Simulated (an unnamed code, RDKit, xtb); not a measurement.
**C4H6Cl2: ranking a sample of isomers**

A sample of isomers of C4H6Cl2 is drawn. Aim: find which of them has the lowest free energy at 298.15 K, then its properties. The sample is small against all isomers, and the most stable one of this formula need not be in it.

Plan: many cheap relaxations first (GFN2-xTB), then density-functional screening, relaxation at B3LYP/def2-SVP, vibrations (at GFN2-xTB) and a final energy. The numbers are computed, not measured.

## 1. Candidates

Isomers were taken from a list of plausible structures; this is a sample, not all of them. That gives 14 candidates.

Candidates are built by distance geometry, with a force field where one applies, in up to four conformers (letters a to d).

## 2. First filter: tight binding

All 25 starts are relaxed the same way. One of them, c465a (taken from a list of plausible isomers, embedded by distance geometry and MMFF94), in full:

start.xyz reads:

```xyz
12
c465a
C     -1.184121    -0.188705    -2.168503
C     -1.033032    -0.071906    -0.629676
C     -1.435828     1.143292     0.054031
C      0.018606     0.743362    -0.029565
Cl    -0.060355    -1.383099    -2.754614
Cl    -2.849680    -0.627525    -2.582964
H     -0.919710     0.739693    -2.646919
H     -1.306978    -1.034750    -0.184278
H     -1.883553     0.996950     1.059162
H     -1.742931     2.005466    -0.441159
H      0.694713     1.285304    -0.633585
H      0.519617     0.349154     0.874020
```

The run is started by

```
$ xtb start.xyz --gfn 2 --opt
```

What it wrote (excerpt; [...] marks lines left out):

```text
* xtb version 6.7.1
[...]
          :  # basis functions                  42          :
[...]
          :  # electrons                        36          :
[...]
          :  Hamiltonian                  GFN2-xTB          :
[...]
          :  net charge                          0          :
          :  unpaired electrons                  0          :
[...]
   *** convergence criteria satisfied after 14 iterations ***
[...]
   *** GEOMETRY OPTIMIZATION CONVERGED AFTER 6 ITERATIONS ***
[...]
   *** convergence criteria satisfied after 3 iterations ***
[...]
         ::                     SUMMARY                     ::
         :::::::::::::::::::::::::::::::::::::::::::::::::::::
         :: total energy             -20.700174760678 Eh    ::
         :: gradient norm              0.000851493259 Eh/a0 ::
         :: HOMO-LUMO gap              6.156191737904 eV    ::
         ::.................................................::
         :: SCC energy               -20.881406302149 Eh    ::
         :: -> isotropic ES            0.010909456120 Eh    ::
         :: -> anisotropic ES          0.000572548613 Eh    ::
         :: -> anisotropic XC          0.008388901731 Eh    ::
         :: -> dispersion             -0.008533638827 Eh    ::
         :: repulsion energy           0.181231541472 Eh    ::
         :: add. restraining           0.000000000000 Eh    ::
         :: total charge              -0.000000000000 e     ::
         :::::::::::::::::::::::::::::::::::::::::::::::::::::
[...]
        18        2.0000           -0.4239648             -11.5367 (HOMO)
        19                         -0.1977289              -5.3805 (LUMO)
[...]
     #   Z          covCN         q      C6AA      α(0)
     1   6 C        3.678     0.142    18.487     6.159
     2   6 C        3.929    -0.028    21.001     6.513
     3   6 C        3.807    -0.065    21.749     6.639
     4   6 C        3.807    -0.066    21.751     6.639
     5  17 Cl       1.066    -0.167   104.422    15.634
     6  17 Cl       1.066    -0.168   104.450    15.636
     7   1 H        0.925     0.082     1.956     2.187
     8   1 H        0.925     0.063     2.167     2.302
     9   1 H        0.926     0.055     2.260     2.351
    10   1 H        0.926     0.049     2.335     2.389
    11   1 H        0.926     0.049     2.335     2.390
    12   1 H        0.926     0.055     2.260     2.351
[...]
     #   Z sym  total        # sym  WBO       # sym  WBO       # sym  WBO
 ---------------------------------------------------------------------------
     1   6 C    3.915 --     2 C    1.020     7 H    0.968     5 Cl   0.950
                             6 Cl   0.949
     2   6 C    3.937 --     1 C    1.020     8 H    0.967     3 C    0.961
                             4 C    0.960
     3   6 C    3.944 --     4 C    0.989     9 H    0.979    10 H    0.979
                             2 C    0.961
     4   6 C    3.944 --     3 C    0.989    12 H    0.979    11 H    0.979
                             2 C    0.960
     5  17 Cl   1.038 --     1 C    0.950
     6  17 Cl   1.037 --     1 C    0.949
     7   1 H    0.993 --     1 C    0.968
     8   1 H    0.996 --     2 C    0.967
     9   1 H    0.997 --     3 C    0.979
[...]
molecular dipole:
                 x           y           z       tot (Debye)
 q only:        0.292       0.797       0.838
   full:        0.249       0.693       0.694       2.571
molecular quadrupole (traceless):
[...]
          | TOTAL ENERGY              -20.700174760678 Eh   |
          | GRADIENT NORM               0.000851493259 Eh/α |
          | HOMO-LUMO GAP               6.156191737904 eV   |
           -------------------------------------------------
[...]
```

## 3. Distinct minima at GFN2-xTB

25 of the 25 relaxations converged. 25 distinct structures remain, the lowest 22 here:

```tsv
label	start	SMILES after	spin	energy (kcal/mol)
c285a	drawn	ClC1(Cl)CCC1	singlet	0.0
c125a	drawn	Cl[C@@H]1CC[C@H]1Cl	singlet	1.2
c322a	drawn	CC(C)=C(Cl)Cl	singlet	3.5
c044a	drawn	CCC=C(Cl)Cl	singlet	7.7
c109a	drawn	C[C@@H]1CC1(Cl)Cl	singlet	8.1
c951a	drawn	C/C(Cl)=C\CCl	singlet	8.2
c356a	drawn	C/C(=C/Cl)CCl	singlet	8.5
c515a	drawn	C/C(=C\Cl)CCl	singlet	8.8
c515b	drawn	C/C(=C\Cl)CCl	singlet	9.6
c044b	drawn	CCC=C(Cl)Cl	singlet	10.5
c770a	drawn	ClC[C@@H]1C[C@@H]1Cl	singlet	10.6
c465a	drawn	ClC(Cl)C1CC1	singlet	10.8
c627a	drawn	C=C(Cl)CCCl	singlet	10.9
c770b	drawn	ClC[C@@H]1C[C@@H]1Cl	singlet	11.1
c627c	drawn	C=C(Cl)CCCl	singlet	11.7
c465b	drawn	ClC(Cl)C1CC1	singlet	11.8
c627b	drawn	C=C(Cl)CCCl	singlet	12.0
c627d	drawn	C=C(Cl)CCCl	singlet	12.3
c020a	drawn	C=C(C)C(Cl)Cl	singlet	13.0
c020b	drawn	C=C(C)C(Cl)Cl	singlet	13.8
c327a	drawn	C=C(CCl)CCl	singlet	14.1
c757a	drawn	C/C=C\C(Cl)Cl	singlet	14.6
```

## 4. Single points on the low minima

A choice of the minima (the low ones first, few conformers of a pattern, up to a cap) and the lowest that fell apart get a single point at r2SCAN-D4/def2-SVP on the tight-binding geometry, and one at HF/STO-3G for comparison. The lowest singlets are also tried as triplets at the same geometry (label ending in t). Within 30 kcal/mol but not screened, among others: c627b, c627d, c020a, c020b, c327a, c757a, c757b, c327b, c327c. The first, c285a:

input.yaml reads:

```yaml
crystal:
  periodic: [false, false, false]
  atoms:
    - {symbol: C, position_ang: [-0.590421, -0.172260, -1.637758]}
    - {symbol: C, position_ang: [0.030692, 0.369643, -0.347414]}
    - {symbol: C, position_ang: [-1.326626, 0.997786, 0.012395]}
    - {symbol: C, position_ang: [-1.983206, 0.244611, -1.157299]}
    - {symbol: Cl, position_ang: [-0.365241, -1.909386, -1.929528]}
    - {symbol: Cl, position_ang: [-0.060666, 0.703682, -3.090531]}
    - {symbol: H, position_ang: [0.859936, 1.057710, -0.491620]}
    - {symbol: H, position_ang: [0.336813, -0.427343, 0.326354]}
    - {symbol: H, position_ang: [-1.342041, 2.076632, -0.115527]}
    - {symbol: H, position_ang: [-1.707286, 0.745566, 0.997970]}
    - {symbol: H, position_ang: [-2.550145, 0.846057, -1.863406]}
    - {symbol: H, position_ang: [-2.582632, -0.608512, -0.847997]}
basis:
  gaussian: {orbitals: def2-SVP}
hamiltonian: {xc: {name: r2SCAN}, dispersion: d4}
scf: {lower_state_search: "off"}
```

The run is started by

```
$ dft run input.yaml --threads 2 --pin off --max-ram 4350MiB --events-out events.jsonl --progress --plain --runs-dir runs
```

What it wrote (excerpt; [...] marks lines left out):

```text
Warning: RAYON_NUM_THREADS=2 ignored (pool sized by the plan → 2); use --threads N
Functional definition: r2SCAN
  name "r2SCAN"
[...]
1370 factors; their error is unknown
[...]
mean field -29275.40277934 eV, -1075.8512085601 hartree, gradient 3.9e-6 eV, S^2 0.000000; 0 other end points of the search recorded, 0 dependent functions left out
reference -29275.40278785 eV, -1075.8512088728 hartree; 32, 32 occupied and 90, 90 virtual orbitals, 1370 factors
Total energy: -29275.48485468 eV, -1075.8542247731 hartree
Checks for a lower state left out: stability, starts, cluster_reference, orbital_swaps, neighbouring_geometries, increment
```

Run time: 2.4 s. Hardware: 2 threads of Intel Xeon Platinum 8259CL at 2.50GHz (Skylake/Cascade Lake), shared host; peak memory 0.18 GiB.

Relative energies in kcal/mol, each column from its lowest structure that stays in one piece:

```tsv
label	SMILES	spin	GFN2-xTB	HF/STO-3G	r2SCAN-D4/def2-SVP
c322a	CC(C)=C(Cl)Cl	singlet	3.5	21.8	0.0
c515a	C/C(=C\Cl)CCl	singlet	8.8	20.8	0.1
c356a	C/C(=C/Cl)CCl	singlet	8.5	20.6	0.2
c951a	C/C(Cl)=C\CCl	singlet	8.2	21.2	0.8
c515b	C/C(=C\Cl)CCl	singlet	9.6	22.1	1.1
c627a	C=C(Cl)CCCl	singlet	10.9	22.4	1.8
c627c	C=C(Cl)CCCl	singlet	11.7	23.9	2.4
c125a	Cl[C@@H]1CC[C@H]1Cl	singlet	1.2	0.0	3.1
c044a	CCC=C(Cl)Cl	singlet	7.7	25.0	3.8
c285a	ClC1(Cl)CCC1	singlet	0.0	3.7	5.1
c044b	CCC=C(Cl)Cl	singlet	10.5	29.4	7.2
c465b	ClC(Cl)C1CC1	singlet	11.8	24.3	7.5
c465a	ClC(Cl)C1CC1	singlet	10.8	23.1	7.5
c770b	ClC[C@@H]1C[C@@H]1Cl	singlet	11.1	20.2	7.6
c770a	ClC[C@@H]1C[C@@H]1Cl	singlet	10.6	19.8	7.7
c109a	C[C@@H]1CC1(Cl)Cl	singlet	8.1	22.5	8.5
c515at	C/C(=C\Cl)CCl	triplet	–	–	87.7
c322at	CC(C)=C(Cl)Cl	triplet	–	–	89.7
```

## 5. Refinement at B3LYP/def2-SVP

6 candidates are relaxed at B3LYP/def2-SVP (chosen among the lowest in one piece, one conformer a pattern). The first, c322a:

input.yaml reads:

```yaml
crystal:
  periodic: [false, false, false]
  atoms:
    - {symbol: C, position_ang: [1.085828, 1.840325, -0.199248]}
    - {symbol: C, position_ang: [-0.124981, 0.964928, -0.301616]}
    - {symbol: C, position_ang: [-0.440789, 0.475133, -1.681122]}
    - {symbol: C, position_ang: [-0.865342, 0.645800, 0.754876]}
    - {symbol: Cl, position_ang: [-0.534792, 1.189141, 2.363270]}
    - {symbol: Cl, position_ang: [-2.269251, -0.359932, 0.680678]}
    - {symbol: H, position_ang: [0.960562, 2.714428, -0.836387]}
    - {symbol: H, position_ang: [1.260756, 2.169264, 0.819273]}
    - {symbol: H, position_ang: [1.961562, 1.296118, -0.549518]}
    - {symbol: H, position_ang: [-0.605077, 1.324565, -2.342335]}
    - {symbol: H, position_ang: [0.403592, -0.091159, -2.070734]}
    - {symbol: H, position_ang: [-1.323305, -0.155412, -1.692713]}
basis:
  gaussian:
    orbitals: def2-SVP
hamiltonian:
  xc: {name: B3LYP}
scf:
  lower_state_search: "off"
relax:
  f_tol: 0.006
```

The run is started by

```
$ dft run input.yaml --threads 2 --pin off --max-ram 4350MiB --events-out events.jsonl --progress --plain --runs-dir runs
```

What it wrote (excerpt; [...] marks lines left out):

```text
Warning: RAYON_NUM_THREADS=2 ignored (pool sized by the plan → 2); use --threads N
[...]
Functional definition: B3LYP
  name "B3LYP"
[...]
1345 factors; integrals over basis functions are off by at most 2.7e-4 eV
[...]
mean field -29280.55293076 eV, -1076.0404731339 hartree, gradient 4.4e-6 eV, S^2 0.000000; 0 other end points of the search recorded, 0 dependent functions left out
[...]
reference -29280.55317704 eV, -1076.0404821846 hartree; 32, 32 occupied and 90, 90 virtual orbitals, 1345 factors
relax step   1: F+E_penalty+E_count = -29280.55293076 eV  Δ(F+E_penalty+E_count) = +0.000e0 eV  max|allowed force component| = 5.806e-1 eV/Å  Δτ_max = 0.0000 Å  (15 SCF iters, accepted)
[...]
relax step   5: F+E_penalty+E_count = -29280.60086232 eV  Δ(F+E_penalty+E_count) = -4.393e-6 eV  max|allowed force component| = 7.961e-3 eV/Å  Δτ_max = 0.0017 Å  (13 SCF iters, accepted)
[...]
Atom 3 at    -0.877662     0.641154     0.772481 Å, force     0.001368    -0.001463     0.000580 eV/Å
Atom 4 at    -0.543061     1.191383     2.397918 Å, force    -0.000621     0.000345    -0.000470 eV/Å
Atom 5 at    -2.296880    -0.376996     0.695805 Å, force    -0.000220     0.000692    -0.000011 eV/Å
Atom 6 at     0.973668     2.730460    -0.842614 Å, force     0.000041     0.000058     0.000086 eV/Å
Atom 7 at     1.284913     2.185520     0.828824 Å, force    -0.000052    -0.000142     0.000132 eV/Å
Atom 8 at     1.981286     1.303306    -0.558236 Å, force    -0.000255    -0.000020    -0.000206 eV/Å
Atom 9 at    -0.604509     1.326283    -2.364582 Å, force     0.000174    -0.000078    -0.000040 eV/Å
Atom 10 at     0.409223    -0.098518    -2.090305 Å, force     0.000037     0.000047     0.000185 eV/Å
Atom 11 at    -1.335361    -0.168484    -1.717466 Å, force    -0.000092     0.000024     0.000135 eV/Å
Dipole moment:     0.226389     0.097380    -0.323016 e Å
Checks for a lower state left out: stability, starts, cluster_reference, orbital_swaps, neighbouring_geometries, increment
```

Wall time 22 s (2 threads of Intel Xeon Platinum 8259CL at 2.50GHz (Skylake/Cascade Lake), shared host); peak memory 0.28 GiB.

Energy change by step (eV): 0.0000, -0.0432, -0.0478, -0.0479, -0.0479, -0.0479.

After the run. Bond lengths: C1–C2 1.507 Å, C2–C3 1.507 Å, C2–C4 1.346 Å, C4–Cl5 1.748 Å, C4–Cl6 1.748 Å, C1–H7 1.104 Å, C1–H8 1.096 Å, C1–H9 1.104 Å, C3–H10 1.104 Å, C3–H11 1.104 Å, C3–H12 1.096 Å. Some angles: C1–C2–C3 115.2°, C1–C2–C4 122.4°, C3–C2–C4 122.4°, C2–C4–Cl5 123.9°, C2–C4–Cl6 123.9°, Cl5–C4–Cl6 112.3°, C2–C1–H7 110.1°, C2–C1–H8 112.9°, C2–C1–H9 110.1°, C2–C3–H10 110.1°.

## 6. Ranking at B3LYP/def2-SVP

```tsv
label	spin	r2SCAN-D4/def2-SVP (kcal/mol)	B3LYP/def2-SVP, relaxed (kcal/mol)	time
c515a	singlet	0.1	0.0	53 s
c356a	singlet	0.2	0.4	55 s
c951a	singlet	0.8	0.7	77 s
c322a	singlet	0.0	1.3	22 s
c627a	singlet	1.8	1.7	37 s
c125a	singlet	3.1	4.4	39 s
```

c515a: Bond lengths: C1–C2 1.501 Å, C2–C3 1.343 Å, C2–C4 1.502 Å, C3–Cl5 1.740 Å, C4–Cl6 1.826 Å, C1–H7 1.102 Å, C1–H8 1.097 Å, C1–H9 1.104 Å, C3–H10 1.092 Å, C4–H11 1.100 Å, C4–H12 1.097 Å. Some angles: C1–C2–C3 125.1°, C1–C2–C4 117.4°, C3–C2–C4 117.5°, C2–C3–Cl5 124.9°, C2–C4–Cl6 112.2°, C2–C1–H7 109.9°, C2–C1–H8 111.8°, C2–C1–H9 110.5°, C2–C3–H10 122.6°, Cl5–C3–H10 112.6°.

c356a: Bond lengths: C1–C2 1.507 Å, C2–C3 1.343 Å, C2–C4 1.499 Å, C3–Cl5 1.744 Å, C4–Cl6 1.825 Å, C1–H7 1.104 Å, C1–H8 1.099 Å, C1–H9 1.102 Å, C3–H10 1.092 Å, C4–H11 1.100 Å, C4–H12 1.095 Å. Some angles: C1–C2–C3 120.2°, C1–C2–C4 117.1°, C3–C2–C4 122.7°, C2–C3–Cl5 125.4°, C2–C4–Cl6 111.7°, C2–C1–H7 110.7°, C2–C1–H8 112.0°, C2–C1–H9 110.1°, C2–C3–H10 122.1°, Cl5–C3–H10 112.4°.

c951a: Bond lengths: C1–C2 1.498 Å, C2–C3 1.342 Å, C3–C4 1.490 Å, C2–Cl5 1.762 Å, C4–Cl6 1.829 Å, C1–H7 1.098 Å, C1–H8 1.102 Å, C1–H9 1.102 Å, C3–H10 1.093 Å, C4–H11 1.096 Å, C4–H12 1.099 Å. Some angles: C1–C2–C3 129.0°, C1–C2–Cl5 112.7°, C3–C2–Cl5 118.2°, C2–C3–C4 125.6°, C3–C4–Cl6 111.4°, C2–C1–H7 112.0°, C2–C1–H8 110.1°, C2–C1–H9 110.5°, C2–C3–H10 118.3°, C4–C3–H10 116.2°.

c322a: Bond lengths: C1–C2 1.507 Å, C2–C3 1.507 Å, C2–C4 1.346 Å, C4–Cl5 1.748 Å, C4–Cl6 1.748 Å, C1–H7 1.104 Å, C1–H8 1.096 Å, C1–H9 1.104 Å, C3–H10 1.104 Å, C3–H11 1.104 Å, C3–H12 1.096 Å. Some angles: C1–C2–C3 115.2°, C1–C2–C4 122.4°, C3–C2–C4 122.4°, C2–C4–Cl5 123.9°, C2–C4–Cl6 123.9°, Cl5–C4–Cl6 112.3°, C2–C1–H7 110.1°, C2–C1–H8 112.9°, C2–C1–H9 110.1°, C2–C3–H10 110.1°.

## 7. Harmonic analysis of the finalists

The lowest few in one piece go on as finalists (c125a drops out). In this search the thermal terms come from GFN2-xTB at its own nearest minimum. The first, c515a:

start.xyz reads:

```xyz
12
c515a
C     -0.972971     0.744227     1.373553
C     -1.179274    -0.357001     0.374440
C     -0.651142    -1.588352     0.461783
C     -2.031820    -0.051345    -0.823333
Cl     0.395067    -2.133925     1.741257
Cl    -3.766110     0.291739    -0.365491
H     -1.946746     1.089759     1.756780
H     -0.352461     0.417678     2.217324
H     -0.488703     1.614186     0.896128
H     -0.841435    -2.363884    -0.283308
H     -1.683296     0.854270    -1.341024
H     -2.057906    -0.884068    -1.537120
```

The run is started by

```
$ xtb start.xyz --gfn 2 --ohess tight
```

What it wrote (excerpt; [...] marks lines left out):

```text
* xtb version 6.7.1
[...]
          :  # basis functions                  42          :
[...]
          :  # electrons                        36          :
[...]
          :  Hamiltonian                  GFN2-xTB          :
[...]
          :  net charge                          0          :
          :  unpaired electrons                  0          :
[...]
   *** convergence criteria satisfied after 14 iterations ***
[...]
   *** GEOMETRY OPTIMIZATION CONVERGED AFTER 12 ITERATIONS ***
[...]
   *** convergence criteria satisfied after 3 iterations ***
[...]
         ::                     SUMMARY                     ::
         :::::::::::::::::::::::::::::::::::::::::::::::::::::
         :: total energy             -20.703413253192 Eh    ::
         :: gradient norm              0.000261386892 Eh/a0 ::
         :: HOMO-LUMO gap              4.298641208415 eV    ::
         ::.................................................::
         :: SCC energy               -20.900280939144 Eh    ::
         :: -> isotropic ES            0.009650055605 Eh    ::
         :: -> anisotropic ES         -0.000099242416 Eh    ::
         :: -> anisotropic XC          0.008748011331 Eh    ::
         :: -> dispersion             -0.008705580766 Eh    ::
         :: repulsion energy           0.196867685951 Eh    ::
         :: add. restraining           0.000000000000 Eh    ::
         :: total charge              -0.000000000000 e     ::
         :::::::::::::::::::::::::::::::::::::::::::::::::::::
[...]
        18        2.0000           -0.4015694             -10.9273 (HOMO)
        19                         -0.2435973              -6.6286 (LUMO)
[...]
molecular dipole:
                 x           y           z       tot (Debye)
 q only:        0.400       0.481      -0.514
   full:        0.397       0.349      -0.524       1.893
molecular quadrupole (traceless):
[...]
          | TOTAL ENERGY              -20.703413253314 Eh   |
          | TOTAL ENTHALPY            -20.607073741178 Eh   |
          | TOTAL FREE ENERGY         -20.648486812370 Eh   |
          | GRADIENT NORM               0.000261605652 Eh/α |
[...]
```

## 8. Zero-point energy and free-energy terms

As xtb prints them, at 298.15 K, with its own treatment of low modes:

```tsv
label	SMILES	spin	lowest mode (cm⁻¹)	zero-point (kcal/mol)	G − E (kcal/mol)
c515a	C/C(=C\Cl)CCl	singlet	52	55.2	34.5
c356a	C/C(=C/Cl)CCl	singlet	40	55.2	34.7
c951a	C/C(Cl)=C\CCl	singlet	39	55.1	34.2
c322a	CC(C)=C(Cl)Cl	singlet	37i	54.9	35.2
c627a	C=C(Cl)CCCl	singlet	64	55.4	34.7
```

c322a keeps an imaginary mode, a small one that points to a nearly free motion; the harmonic terms are rough for it.

## 9. The final energy

Single points at CCSD(T)/def2-SVP + MP2/def2-TZVPP - MP2/def2-SVP on the refined geometries decide the order.

c515a, CCSD(T)/def2-SVP:

input.yaml reads:

```yaml
crystal:
  periodic: [false, false, false]
  atoms:
    - {symbol: C, position_ang: [-0.972971, 0.744227, 1.373553]}
    - {symbol: C, position_ang: [-1.179274, -0.357001, 0.374440]}
    - {symbol: C, position_ang: [-0.651142, -1.588352, 0.461783]}
    - {symbol: C, position_ang: [-2.031820, -0.051345, -0.823333]}
    - {symbol: Cl, position_ang: [0.395067, -2.133925, 1.741257]}
    - {symbol: Cl, position_ang: [-3.766110, 0.291739, -0.365491]}
    - {symbol: H, position_ang: [-1.946746, 1.089759, 1.756780]}
    - {symbol: H, position_ang: [-0.352461, 0.417678, 2.217324]}
    - {symbol: H, position_ang: [-0.488703, 1.614186, 0.896128]}
    - {symbol: H, position_ang: [-0.841435, -2.363884, -0.283308]}
    - {symbol: H, position_ang: [-1.683296, 0.854270, -1.341024]}
    - {symbol: H, position_ang: [-2.057906, -0.884068, -1.537120]}
basis:
  gaussian:
    orbitals: def2-SVP
correlation:
  method: ccsd_t
  frozen_orbitals: {Cl: 5, C: 1, H: 0}
```

The run is started by

```
$ dft run input.yaml --threads 2 --pin off --max-ram 4350MiB --events-out events.jsonl --progress --plain --runs-dir runs
```

What it wrote (excerpt; [...] marks lines left out):

```text
Warning: RAYON_NUM_THREADS=2 ignored (pool sized by the plan → 2); use --threads N
Functional definition: HF
  name "HF"
[...]
1219 factors; integrals over basis functions are off by at most 1.2e-3 eV
[...]
mean field -29212.43799944 eV, -1073.5372955776 hartree, gradient 2.3e-6 eV, S^2 0.000000; 0 other end points of the search recorded, 0 dependent functions left out; unrestricted orbitals would lower it
14 core orbitals not correlated: weight in the atoms' cores, before any rotation towards them, 1.000 or more for the frozen orbitals, at most 0.000 for the correlated occupied ones
reference -29212.43799944 eV, -1073.5372955776 hartree; 18, 18 occupied and 90, 90 virtual orbitals, 1219 factors
second order -22.28604064 eV of doubles, -0.00000000 eV of singles
cycle   1  -23.31051470 eV  change    -1.0e0 eV  update   1.0e-1
[...]
cycle   9  -24.01439734 eV  change   -6.3e-6 eV  update   2.0e-5
perturbative correction -0.77399372 eV, -0.0284437444 hartree
Total energy: -29237.22639049 eV, -1074.4482521467 hartree
```

It took 19 s on 2 threads of Intel Xeon Platinum 8259CL at 2.50GHz (Skylake/Cascade Lake), shared host; peak memory 0.71 GiB.

[end of part 1 of 2]
